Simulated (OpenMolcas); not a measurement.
# PH (SMILES [PH]): levels of theory compared

Aim: a comparison of 3 runs (ROHF/6-31G*, UB3LYP/6-31G*, ROMP2/6-31G*) of PH. 

The results are computed with OpenMolcas 26.06.

1 further run of the same task is left out (set aside as unsound or not needed).

## (1) The structure to begin with

The species is PH (2 atoms), meant as a triplet with charge 0. SMILES: `[PH]`. The P1–H2 distance was set to 2.142 Å, away from the relaxed value.

## (2) A single-point energy at ROHF/6-31G(d) (spherical functions) (run 1)

step1.input

```
* HP Hartree-Fock
&GATEWAY
BasLib
$CurrDir
Coord
2
angstrom
P        0.000000       0.000000      -0.728720
H        0.000000       0.000000       1.413680
Basis
6-31Gs
Group
NoSym
&SEWARD
&SCF
UHF
Spin
3
PrOrbitals
1 1
&RASSCF
FileOrb
$Project.UnaOrb
Spin
3
Nactel
2 0 0
Inactive
7
Ras2
2
OutOrbitals
Canonical
OrbListing
Nothing
```

The basis set 6-31G* is read from a file made from the Basis Set Exchange's data (not shown).

Run with:

```
$ export MOLCAS_MEM=1860
$ pymolcas step1.input > step1.log
```

What it wrote:

```text
--- Start Module: gateway ---
[...]
--- Stop Module: gateway /rc=_RC_ALL_IS_WELL_ ---
[...]
      Basis functions           20
[...]
--- Start Module: scf ---
[...]
       Convergence after  21 Iterations
[...]
::    Total SCF energy                               -341.1769044438
[...]
      Total spin, S                                     1.0199491233
[...]
--- Stop Module: scf /rc=_RC_ALL_IS_WELL_ ---
--- Start Module: rasscf ---
[...]
      Number of active orbitals                  2
[...]
      Spin quantum number                      1.0
[...]
      Active orbitals                            2
[...]
      Number of CSFs                             1
[...]
      Number of root(s) required                 1
[...]
      Convergence after  7 iterations
[...]
      printout of CI-coefficients larger than  0.05 for root  1
      energy=    -341.173883
      conf/sym  11     Coeff  Weight
             1  uu   1.00000 1.00000
      Natural orbitals and occupation numbers for root  1
      sym 1:   1.000000   1.000000
      ************************************************************************************************************************
      *                                                    Final results                                                     *
[...]
::    RASSCF root number  1 Total energy:   -341.17388279
[...]
      Total electronic charge=   16.000000
      Total            charge=   -0.000000
[...]
      Dipole Moment (debye):
      Origin of the operator (angstrom)=    0.0000    0.0000   -0.6612
                   X=  9.0188E-14               Y=  3.3368E-14               Z= -7.7955E-01           Total=  7.7955E-01
      Quadrupole Moment (debye*angstrom):
[...]
--- Stop Module: rasscf /rc=_RC_ALL_IS_WELL_ ---
[...]
```

Run time: 2.2 s. Hardware: 1 thread of Arm Neoverse V2, shared host; peak memory 0.37 GiB.

## (3) The energy at UB3LYP/6-31G(d) (spherical functions) (run 2)

run.input

```
&GATEWAY
BASLIB = $CurrDir
COORD
2
angstrom
P        0.000000       0.000000      -0.728720
H        0.000000       0.000000       1.413680
BASIS = 6-31Gs
GROUP = NoSym
&SEWARD
GRIDINPUT
Grid=UltraFine
End of Grid
&SCF
UHF
SPIN = 3
KSDFT = B3LYP
THRESHOLDS = 1e-10 1e-07 1e-07 1e-05
PRORBITALS = 1 1
```

The basis set 6-31G* is read from a file made from the Basis Set Exchange's data (not shown).

Run with:

```
$ export MOLCAS_MEM=1860
$ pymolcas run.input > run.log
```

What it wrote:

```text
--- Start Module: gateway ---
[...]
--- Stop Module: gateway /rc=_RC_ALL_IS_WELL_ ---
--- Start Module: seward ---
[...]
      Basis functions           20
--- Stop Module: seward /rc=_RC_ALL_IS_WELL_ ---
--- Start Module: scf ---
[...]
       Convergence after  18 Iterations
[...]
::    Total KS-DFT energy                            -341.8076732672
[...]
      Total spin, S                                     1.0263631412
[...]
      Total electronic charge=   16.000000
      Total            charge=   -0.000000
[...]
      Dipole Moment (debye):
      Origin of the operator (angstrom)=    0.0000    0.0000   -0.6612
                   X= -3.5905E-16               Y=  6.4950E-16               Z= -4.6028E-01           Total=  4.6028E-01
      Quadrupole Moment (debye*angstrom):
[...]
--- Stop Module: scf /rc=_RC_ALL_IS_WELL_ ---
[...]
```

It took 4.5 s on 1 thread of Arm Neoverse V2, shared host; peak memory 0.37 GiB.

## (4) The energy at ROMP2/6-31G(d) (spherical functions) (run 3)

run.input

```
>>> EXPORT MOLCAS_PRINT=2
&GATEWAY
BASLIB = $CurrDir
COORD
2
angstrom
P        0.000000       0.000000      -0.728720
H        0.000000       0.000000       1.413680
BASIS = 6-31Gs
GROUP = NoSym
&SEWARD
&SCF
UHF
SPIN = 3
THRESHOLDS = 1e-10 1e-07 1e-07 1e-05
PRORBITALS = 1 1
&RASSCF
FILEORB = $Project.UnaOrb
SPIN = 3
NACTEL = 2 0 0
INACTIVE = 7
RAS2 = 2
OUTORBITALS = Canonical
ORBLISTING = Nothing
&CASPT2
IPEA = 0.0
FROZEN = 5
```

The basis set 6-31G* is read from a file made from the Basis Set Exchange's data (not shown).

Run with:

```
$ export MOLCAS_MEM=1860
$ pymolcas run.input > run.log
```

What it wrote:

```text
--- Start Module: gateway ---
[...]
--- Stop Module: gateway /rc=_RC_ALL_IS_WELL_ ---
[...]
      Basis functions           20
[...]
       Convergence after  22 Iterations
[...]
::    Total SCF energy                               -341.1769044438
[...]
      Total spin, S                                     1.0199491117
[...]
--- Start Module: rasscf ---
[...]
      Number of active orbitals                  2
[...]
      Spin quantum number                      1.0
[...]
      Active orbitals                            2
[...]
      Number of CSFs                             1
[...]
      Number of root(s) required                 1
[...]
      Convergence after  7 iterations
[...]
      printout of CI-coefficients larger than  0.05 for root  1
      energy=    -341.173883
      conf/sym  11     Coeff  Weight
             1  uu   1.00000 1.00000
      Natural orbitals and occupation numbers for root  1
      sym 1:   1.000000   1.000000
      ************************************************************************************************************************
      *                                                    Final results                                                     *
[...]
::    RASSCF root number  1 Total energy:   -341.17388279
[...]
      Total electronic charge=   16.000000
      Total            charge=   -0.000000
[...]
      Dipole Moment (debye):
      Origin of the operator (angstrom)=    0.0000    0.0000   -0.6612
                   X= -2.1492E-13               Y= -2.1136E-14               Z= -7.7955E-01           Total=  7.7955E-01
      Quadrupole Moment (debye*angstrom):
[...]
--- Stop Module: rasscf /rc=_RC_ALL_IS_WELL_ ---
[...]
      E2 (Variational):          -0.0891952021
      Total energy:            -341.2630779877
[...]
      Reference weight:           0.94311
[...]
::    CASPT2 Root  1     Total energy:   -341.26307799
[...]
```

Wall time 2.3 s (1 thread of Arm Neoverse V2, shared host); peak memory 0.37 GiB.

## (5) All runs side by side

```tsv
run	level	integration grid	SCF convergence threshold	energy (Eh)	dipole moment (D)	wall time
1	ROHF/6-31G* (spherical functions)	–	–	-341.173883	0.78	2.2 s
2	UB3LYP/6-31G* (spherical functions)	UltraFine	1e-10	-341.807673	0.46	4.5 s
3	ROMP2/6-31G* (spherical functions)	–	1e-10	-341.263078	–	2.3 s
```

## (6) What came out

| quantity | value |
| --- | --- |
| run 3: total energy | -341.26308 Eh |

All runs together took 9 s, the longest 4.5 s.
